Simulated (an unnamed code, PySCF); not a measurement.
Complex: H2O (SMILES O) (first 3 atoms) with CH4O (SMILES CO); geometry from B3LYP-D3(BJ)/def2-TZVP, rigid monomers moved along the line of their centres of mass till H3···O5 is 3.40 Å.
(charge 0, multiplicity 1):
| atom | x (Å) | y (Å) | z (Å) |
|---|---|---|---|
| O | -0.1137 | 0.0485 | -0.3098 |
| H | 0.6602 | -0.1621 | -0.8404 |
| H | 0.0978 | -0.2565 | 0.5888 |
| C | 0.3842 | 0.7927 | 4.5554 |
| O | 0.5171 | -0.4967 | 3.9525 |
| H | -0.6034 | 1.2239 | 4.3722 |
| H | 1.1328 | 1.4312 | 4.0915 |
| H | 0.5720 | 0.7489 | 5.6316 |
| H | -0.1489 | -1.0861 | 4.3212 |

Counterpoise-corrected where a basis set is named; no monomer relaxation.

Frozen-core correlation. CBS: X⁻³ extrapolation of the correlation energy, Hartree–Fock from the larger set.

Programs: the unnamed code with Gaussian orbitals; PySCF for the dispersion terms.

PBE/def2-TZVPPD gives -60.9 meV for the interaction energy.

### Question
Where do these levels fall relative to PBE: PBE-D3(BJ)/def2-TZVPPD, r2SCAN/def2-TZVPPD, PBE0/def2-TZVPPD, wB97M-V/def2-TZVPPD, MP2/CBS(aug-cc-pVDZ, aug-cc-pVTZ), MP2/CBS(aug-cc-pVDZ, aug-cc-pVTZ) + ΔCCSD(T)/aug-cc-pVDZ.

### Answer
PBE-D3(BJ)/def2-TZVPPD -7.1; r2SCAN/def2-TZVPPD 0.9; PBE0/def2-TZVPPD 0.0; wB97M-V/def2-TZVPPD -4.4; MP2/CBS(aug-cc-pVDZ, aug-cc-pVTZ) -5.4; MP2/CBS(aug-cc-pVDZ, aug-cc-pVTZ) + ΔCCSD(T)/aug-cc-pVDZ -4.6 meV. r2SCAN lies above PBE, PBE0 is level with it and the rest lie below; the widest gap is to PBE-D3(BJ)/def2-TZVPPD.
